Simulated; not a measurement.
# C6: levels of theory, part 2 of 2

The task, for C6: compare levels of theory; the runs are relaxing the atoms, batch in weak fields and harmonic vibrations.

DFT unrestricted r2SCAN, Gaussian basis cc-pVTZ, and further levels as typed in the inputs.

**8. Relaxing the atoms: unrestricted PBE0, Gaussian basis cc-pVTZ**

File input.yaml:

```yaml
relax:
  f_tol: 0.001
  max_steps: 200
crystal:
  periodic: [false, false, false]
  atoms:
    - { symbol: C, position_ang: [0.0, 0.0, -3.2275] }
    - { symbol: C, position_ang: [0.0, 0.0, -1.9275] }
    - { symbol: C, position_ang: [0.0, 0.0, -0.6425] }
    - { symbol: C, position_ang: [0.0, 0.0, 0.6425] }
    - { symbol: C, position_ang: [0.0, 0.0, 1.9275] }
    - { symbol: C, position_ang: [0.0, 0.0, 3.2275] }
magnetization:
  spin_polarized: true
  initial_magnetization: 2
basis:
  gaussian: { orbitals: cc-pVTZ }
hamiltonian:
  xc: pbe0
```

Run with:

```sh
$ dft run input.yaml --threads 4 --pin off --max-ram 6144MiB --backend cpu --events-out ev --progress --plain --runs-dir out
```

Output, cut to the lines that bear on the results:

```text
Warning: RAYON_NUM_THREADS=4 ignored (pool sized by the plan → 4); use --threads N
[...]
Functional definition: PBE0
[...]
1038 factors; their error is unknown
[...]
mean field -6205.22675754 eV, -228.0378772859 hartree, gradient 3.8e-5 eV, S^2 2.071830; 2 other end points of the search recorded, 0 dependent functions left out
[...]
reference -6205.22678753 eV, -228.0378783879 hartree; 19, 17 occupied and 161, 163 virtual orbitals, 1038 factors
relax step   1: F+E_penalty+E_count = -6205.22675754 eV  Δ(F+E_penalty+E_count) = +0.000e0 eV  max|allowed force component| = 7.260e-1 eV/Å  Δτ_max = 0.0000 Å  (64 SCF iters, accepted)
[...]
relax step   3: F+E_penalty+E_count = -6205.23388026 eV  Δ(F+E_penalty+E_count) = -2.220e-4 eV  max|allowed force component| = 1.350e-2 eV/Å  Δτ_max = 0.0015 Å  (39 SCF iters, accepted)
[...]
relax step   4: F+E_penalty+E_count = -6205.23388191 eV  Δ(F+E_penalty+E_count) = -1.654e-6 eV  max|allowed force component| = 2.483e-4 eV/Å  Δτ_max = 0.0001 Å  (35 SCF iters, accepted)
1038 factors; their error is unknown
[...]
mean field -6205.23388191 eV, -228.0381391017 hartree, gradient 1.8e-5 eV, S^2 2.070993; 4 other end points of the search recorded, 0 dependent functions left out
[...]
reference -6205.23391187 eV, -228.0381402027 hartree; 19, 17 occupied and 161, 163 virtual orbitals, 1038 factors
Total energy: -6205.23391187 eV, -228.0381402027 hartree
Atom 0 at     0.000000    -0.000000    -3.216504 Å, force    -0.000000    -0.000000     0.000057 eV/Å
Atom 1 at    -0.000000     0.000000    -1.918782 Å, force    -0.000000     0.000000    -0.000248 eV/Å
Atom 2 at    -0.000000     0.000000    -0.635824 Å, force     0.000000     0.000000     0.000173 eV/Å
Atom 3 at    -0.000000     0.000000     0.635824 Å, force     0.000000    -0.000000    -0.000173 eV/Å
Atom 4 at    -0.000000     0.000000     1.918782 Å, force    -0.000000    -0.000000     0.000248 eV/Å
Atom 5 at     0.000000    -0.000000     3.216504 Å, force     0.000000     0.000000    -0.000057 eV/Å
Dipole moment:     0.000000     0.000000    -0.000000 e Å
```

Wall time 12 s (4 threads of Arm Neoverse V2, shared host); peak memory 0.43 GiB.

Relaxation path:

```
step  energy from step 1 (eV)  largest force component (eV/Å)
   1                   0.0000                          0.7260
   2                  -0.0069                          0.1729
   3                  -0.0071                          0.0135
   4                  -0.0071                          0.0002
```

Step 1 is the start.

Before: Bond lengths: C1–C2 1.300 Å, C2–C3 1.285 Å, C3–C4 1.285 Å, C4–C5 1.285 Å, C5–C6 1.300 Å. Angles: C1–C2–C3 180.0°, C2–C3–C4 180.0°, C3–C4–C5 180.0°, C4–C5–C6 180.0°.

After: Bond lengths: C1–C2 1.298 Å, C2–C3 1.283 Å, C3–C4 1.272 Å, C4–C5 1.283 Å, C5–C6 1.298 Å. Angles: C1–C2–C3 180.0°, C2–C3–C4 180.0°, C3–C4–C5 180.0°, C4–C5–C6 180.0°.

**9. Batch in weak fields**

It takes final geometries of earlier steps.

File input.yaml:

```yaml
magnetization:
  spin_polarized: true
  initial_magnetization: 2
hamiltonian:
  xc: pbe0
batch:
  members: [f0p.yaml, f0m.yaml, f1p.yaml, f1m.yaml, f2p.yaml, f2m.yaml]
output:
  forces: true
# f0m.yaml, one of 6 members:
crystal:
  periodic: [false, false, false]
  atoms:
    - { symbol: C, position_ang: [0.0, 0.0, -3.2165042] }
    - { symbol: C, position_ang: [0.0, 0.0, -1.91878194] }
    - { symbol: C, position_ang: [0.0, 0.0, -0.63582414] }
    - { symbol: C, position_ang: [0.0, 0.0, 0.63582414] }
    - { symbol: C, position_ang: [0.0, 0.0, 1.91878194] }
    - { symbol: C, position_ang: [0.0, 0.0, 3.2165042] }
basis:
  gaussian:
    orbitals: cc-pVTZ
    point_charges:
      - { charge: 2.500062, position_ang: [60.0, 0.0, 0.0] }
      - { charge: -2.500062, position_ang: [-60.0, 0.0, 0.0] }
```

Output, cut to the lines that bear on the results:

```text
Warning: RAYON_NUM_THREADS=4 ignored (pool sized by the plan → 4); use --threads N
[...]
[... 1 set-up line as earlier in the session ...]
[...]
Member 3: Total energy: -6205.23398489 eV, -228.0381428862 hartree
Member 3: Atom 0 at     0.000000     0.000000    -3.216504 Å, force     0.000000     0.005711     0.000060 eV/Å
Member 3: Atom 1 at     0.000000     0.000000    -1.918782 Å, force    -0.000000    -0.004177    -0.000256 eV/Å
Member 3: Atom 2 at     0.000000     0.000000    -0.635824 Å, force     0.000000    -0.001553     0.000172 eV/Å
Member 3: Atom 3 at     0.000000     0.000000     0.635824 Å, force     0.000000    -0.001553    -0.000174 eV/Å
Member 3: Atom 4 at     0.000000     0.000000     1.918782 Å, force    -0.000000    -0.004177     0.000259 eV/Å
Member 3: Atom 5 at     0.000000     0.000000     3.216504 Å, force     0.000000     0.005711    -0.000061 eV/Å
Member 3: Dipole moment:    -0.000000    -0.007323    -0.000001 e Å
[...]
Member 4: Atom 4 at     0.000000     0.000000     1.918782 Å, force    -0.000000     0.000000    -0.045145 eV/Å
Member 4: Atom 5 at     0.000000     0.000000     3.216504 Å, force     0.000000    -0.000000     0.031276 eV/Å
Member 4: Dipole moment:    -0.000000     0.000000     0.043422 e Å
Member 5: Total energy: -6205.23434743 eV, -228.0381562091 hartree
Member 5: Atom 0 at     0.000000     0.000000    -3.216504 Å, force     0.000000     0.000000    -0.031276 eV/Å
Member 5: Atom 1 at     0.000000     0.000000    -1.918782 Å, force    -0.000000    -0.000000     0.045145 eV/Å
Member 5: Atom 2 at     0.000000     0.000000    -0.635824 Å, force     0.000000     0.000000    -0.013977 eV/Å
Member 5: Atom 3 at     0.000000     0.000000     0.635824 Å, force     0.000000    -0.000000    -0.014375 eV/Å
Member 5: Atom 4 at     0.000000     0.000000     1.918782 Å, force    -0.000000     0.000000     0.045547 eV/Å
Member 5: Atom 5 at     0.000000     0.000000     3.216504 Å, force     0.000000    -0.000000    -0.030986 eV/Å
Member 5: Dipole moment:    -0.000000     0.000000    -0.043422 e Å
```

Wall time 21 s (4 threads of Arm Neoverse V2, shared host); peak memory 1.4 GiB.

**10. Harmonic vibrations**

It takes the final geometry of step 9.

File input.yaml:

```yaml
crystal:
  periodic: [false, false, false]
  atoms:
    - { symbol: C, position_ang: [0.0, 0.0, -3.2165042] }
    - { symbol: C, position_ang: [0.0, 0.0, -1.91878194] }
    - { symbol: C, position_ang: [0.0, 0.0, -0.63582414] }
    - { symbol: C, position_ang: [0.0, 0.0, 0.63582414] }
    - { symbol: C, position_ang: [0.0, 0.0, 1.91878194] }
    - { symbol: C, position_ang: [0.0, 0.0, 3.2165042] }
magnetization:
  spin_polarized: true
  initial_magnetization: 2
basis:
  gaussian: { orbitals: cc-pVTZ }
hamiltonian:
  xc: pbe0
phonons: {}
```

Run with:

```sh
$ dft run input.yaml --threads 4 --pin off --max-ram 6144MiB --backend cpu --events-out ev --progress --plain --runs-dir out
```

Output, cut to the lines that bear on the results:

```text
Warning: RAYON_NUM_THREADS=4 ignored (pool sized by the plan → 4); use --threads N
[...]
[... 1 set-up line as earlier in the session ...]
[...]
1038 factors; their error is unknown
[...]
mean field -6205.23388191 eV, -228.0381391017 hartree, gradient 3.8e-5 eV, S^2 2.070993; 2 other end points of the search recorded, 0 dependent functions left out
[...]
reference -6205.23391187 eV, -228.0381402027 hartree; 19, 17 occupied and 161, 163 virtual orbitals, 1038 factors
[...]
1038 factors; their error is unknown
[...]
mean field -6205.23387998 eV, -228.0381390305 hartree, gradient 1.8e-6 eV, S^2 2.070994; 0 other end points of the search recorded, 0 dependent functions left out
[...]
reference -6205.23390993 eV, -228.0381401315 hartree; 19, 17 occupied and 161, 163 virtual orbitals, 1038 factors
[...]
1038 factors; their error is unknown
[...]
reference -6205.23350869 eV, -228.0381253861 hartree; 19, 17 occupied and 161, 163 virtual orbitals, 1038 factors
Total energy: -6205.23391187 eV, -228.0381402027 hartree
Atom 0 at     0.000000     0.000000    -3.216504 Å, force     0.000000    -0.000000     0.000061 eV/Å
Atom 1 at     0.000000     0.000000    -1.918782 Å, force    -0.000000    -0.000000    -0.000260 eV/Å
Atom 2 at     0.000000     0.000000    -0.635824 Å, force     0.000000     0.000000     0.000182 eV/Å
Atom 3 at     0.000000     0.000000     0.635824 Å, force     0.000000    -0.000000    -0.000182 eV/Å
Atom 4 at     0.000000     0.000000     1.918782 Å, force    -0.000000     0.000000     0.000260 eV/Å
Atom 5 at     0.000000     0.000000     3.216504 Å, force    -0.000000     0.000000    -0.000061 eV/Å
Dipole moment:     0.000000     0.000000     0.000000 e Å
Vibrations: 101.90 101.90 211.91 211.91 379.65 379.65 529.88 529.88 674.37 1235.63 1740.98 2045.29 2207.37 cm⁻¹, zero-point energy 0.641637 eV
```

Wall time 28 s (4 threads of Arm Neoverse V2, shared host); peak memory 0.42 GiB.

Harmonic frequencies from the force constants, with rigid motions projected out (i: imaginary):

```
mode  cm⁻¹  IR (km/mol)
   1   102         15.6
   2   102         15.6
   3   212          0.0
   4   212          0.0
   5   380          5.7
   6   380          5.7
   7   530          0.0
   8   530          0.0
   9   675          0.0
  10  1236        110.1
  11  1742          0.0
  12  2046       1200.4
  13  2208          0.0
```

**11. Summary of results**

What follows sums up all 2 parts.

| step | level | energy above the lowest (eV) | charge | 2S+1 typed | ⟨S²⟩ | dipole (D) | time |
| --- | --- | --- | --- | --- | --- | --- | --- |
| 2 | unrestricted r2SCAN, Gaussian basis cc-pVTZ | 0.000 | 0 | 3 | 2.04 | 0.00 | 44 s |
| 4 | unrestricted r2SCAN, Gaussian basis cc-pVTZ | 0.000 | 0 | 3 | 2.04 | 0.00 | 47 s |
| 5 | unrestricted B3LYP, Gaussian basis cc-pVTZ | 0.000 | 0 | 3 | 2.05 | 0.00 | 11 s |
| 7 | unrestricted B3LYP, Gaussian basis cc-pVTZ | 0.000 | 0 | 3 | 2.05 | 0.00 | 27 s |
| 8 | unrestricted PBE0, Gaussian basis cc-pVTZ | 0.000 | 0 | 3 | 2.07 | 0.00 | 12 s |
| 10 | unrestricted PBE0, Gaussian basis cc-pVTZ | 0.000 | 0 | 3 | 2.07 | 0.00 | 28 s |

Energies compare only among runs of one formula, size, charge, level and basis; each such set counts from its lowest member.

```
                      quantity             value
  mean polarisability (step 3)          13.97 Å³
 harmonic frequencies (step 4)   95 to 2173 cm⁻¹
    zero-point energy (step 4)          0.622 eV
  mean polarisability (step 6)          13.80 Å³
 harmonic frequencies (step 7)  103 to 2176 cm⁻¹
    zero-point energy (step 7)          0.638 eV
  mean polarisability (step 9)          13.94 Å³
harmonic frequencies (step 10)  102 to 2208 cm⁻¹
   zero-point energy (step 10)          0.642 eV
```

In step 4 all modes are real: a minimum. In step 7 all modes are real: a minimum. In step 10 all modes are real: a minimum.
